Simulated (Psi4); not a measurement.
# ACPF/6-31G run of C3H2F+ (SMILES Fc1c[cH+]1)

We compute the energy of C3H2F+. The job is set up through a Python script.

The results are computed with Psi4 1.11.

## Step 1: The structure to begin with

The species is C3H2F+ (6 atoms), typed as a singlet with charge +1. As SMILES, `Fc1c[cH+]1`. The shape is that of a GFN2-xTB optimisation.

Bond lengths: F1–C2 1.251 Å, C2–C3 1.384 Å, C2–C4 1.384 Å, C3–C4 1.382 Å, C3–H5 1.077 Å, C4–H6 1.077 Å. Angles: F1–C2–C3 150.1°, F1–C2–C4 150.0°, C3–C2–C4 59.9°, C2–C3–C4 60.1°, C2–C4–C3 60.1°, C2–C3–H5 150.5°, C4–C3–H5 149.5°, C2–C4–H6 150.6°, C3–C4–H6 149.4°.

## Step 2: The energy at ACPF/6-31G

Contents of calc.py:

```python
import psi4

psi4.set_memory('1600 MB')
psi4.set_num_threads(1)
psi4.core.set_output_file('psi4.out', False)

m = psi4.geometry("""
1 1
F
C 1 1.251093
C 2 1.384338 1 150.08649
C 3 1.382136 2 60.05339 1 179.98069
H 3 1.076663 4 149.46965 2 179.94044
H 4 1.076834 3 149.36166 5 -0.04725
symmetry c1
no_reorient
no_com
""")

psi4.set_options(dict(reference='rhf', scf_type='pk', damping_percentage=20, maxiter=60))

result = psi4.energy('acpf/6-31G')
print(f'acpf/6-31G energy: {result:.10f} Eh')
```

Launch:

```sh
$ python calc.py
```

psi4.out:

```text
=> Loading Basis Set <=

    Name: 6-31G
    Role: ORBITAL
    Keyword: BASIS

         ---------------------------------------------------------
                                   SCF
                              RHF Reference
                        1 Threads,   1525 MiB Core
         ---------------------------------------------------------

  ==> Geometry <==

    Molecular point group: c1
    Full point group: C1

    Geometry (in Angstrom), charge = 1, multiplicity = 1:

[... 89 lines left out ...]
   @RHF iter   1:  -213.66918791688900    3.37161e-02   7.32368e-03 ADIIS/DIIS
[... 5 lines left out ...]
   @RHF iter   7:  -213.72441217916912    9.29582e-04   1.08638e-05 DIIS/DAMP=20%
[... 5 lines left out ...]
   @RHF iter  13:  -213.72447693843600   -1.15422e-06   5.38609e-08 DIIS/DAMP=20%
[... 5 lines left out ...]
   @RHF iter  19:  -213.72447700959316    1.98308e-08   8.54972e-10 DIIS/DAMP=20%
[... 35 lines left out ...]
    One-Electron Energy =                -483.6553515889044093
[... 39 lines left out ...]
 OEINTS: Overlap, kinetic, potential, dipole, and quadrupole integrals
[... 94 lines left out ...]
  ACPF transition energy:       -0.390421679217
[... 1 line left out ...]
        OS SCS-MP2 correlation energy:          -0.330998862990
        SS SCS-MP2 correlation energy:          -0.031234594855
        SCS-MP2 correlation energy:             -0.362233457845
      * SCS-MP2 total energy:                 -214.086710474974

        OS MP2 correlation energy:              -0.275832385825
        SS MP2 correlation energy:              -0.093703784564
        MP2 correlation energy:                 -0.369536170389
      * MP2 total energy:                     -214.094013187518

        OS ACPF correlation energy:             -0.311536461913
        SS ACPF correlation energy:             -0.078885217304
        ACPF correlation energy:                -0.390421680960
      * ACPF total energy:                    -214.114898698089

  Total time for ACPF iterations:       0.18 s (user)
                                        0.19 s (system)
                                           1 s (total)

  Time per iteration:                   0.01 s (user)
                                        0.01 s (system)
                                        0.07 s (total)

	total time  =          1 seconds =       0.02 minutes
```

Standard output:

```text
acpf/6-31G energy: -214.1148986981 Eh
```

Run time: 3.9 s. Hardware: 1 thread of Intel Xeon 6975P-C (Granite Rapids), shared host; peak memory 0.2 GiB.

## Step 3: What came out

At ACPF/6-31G:

| quantity | value |
| --- | --- |
| total energy | -214.11490 Eh |
| HOMO energy (Hartree–Fock orbitals) | -20.59 eV |
| LUMO energy (Hartree–Fock orbitals) | -3.93 eV |
| HOMO–LUMO gap (Hartree–Fock orbitals) | 16.67 eV |
| correlation energy | -390.4 mEh |
